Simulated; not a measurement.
in.yaml

```yaml
crystal:
  periodic: [false, false, false]
  atoms:
    - {symbol: B, position_ang: [-0.015433, -0.009008, 0.135700]}
    - {symbol: B, position_ang: [-0.016266, -0.025151, -1.395880]}
    - {symbol: H, position_ang: [0.031698, 0.034159, 1.260180]}
basis:
  gaussian: {orbitals: 6-31G}
magnetization: {spin_polarized: false, initial_magnetization: 3}
hamiltonian: {xc: {name: PBE}}
correlation: {method: ccsd_t, electrons: all}
```

```sh
$ dft run in.yaml --threads 1 --pin off --events-out ev --progress --plain --max-ram 2393MiB
```

(1) Roughly how long does this take on 1 thread of Intel Xeon Platinum 8259CL, shared host, and how much host memory?

```
284 factors; integrals over basis functions are off by at most 2.1e-4 eV
mean field evaluation 1: about -1359.5261 eV, gradient 1.3e1 eV
mean field evaluation 2: about -1359.5175 eV, gradient 1.3e1 eV
mean field evaluation 4: about -1360.2192 eV, gradient 5.4e0 eV
mean field evaluation 8: about -1360.4149 eV, gradient 7.7e-2 eV
mean field evaluation 16: about -1360.4149 eV, gradient 4.1e-7 eV
mean field -1360.41491955 eV, -49.9943261711 hartree, gradient 4.1e-7 eV, S^2 3.750000; 0 other end points of the search recorded, 0 dependent functions left out
reference -1354.26511888 eV, -49.7683251651 hartree; 7, 4 occupied and 13, 16 virtual orbitals, 284 factors
second order -1.92357553 eV of doubles, -0.17958900 eV of singles
cycle   1  -2.43309860 eV  change   -3.3e-1 eV  update   4.8e-2
cycle   2  -2.56672545 eV  change   -1.3e-1 eV  update   1.9e-2
cycle   3  -2.57745533 eV  change   -1.1e-2 eV  update   5.7e-3
cycle   4  -2.57933062 eV  change   -1.9e-3 eV  update   2.2e-3
cycle   5  -2.57983794 eV  change   -5.1e-4 eV  update   1.0e-3
cycle   6  -2.57985577 eV  change   -1.8e-5 eV  update   2.9e-4
cycle   7  -2.57994824 eV  change   -9.2e-5 eV  update   7.2e-5
cycle   8  -2.57994108 eV  change    7.2e-6 eV  update   2.1e-5
cycle   9  -2.57993640 eV  change    4.7e-6 eV  update   7.1e-6
perturbative correction -0.05825386 eV, -0.0021407898 hartree
Total energy: -1356.90330914 eV, -49.8652768688 hartree
```

## Answers

(1) 0.81 s wall and 0.09 GiB.
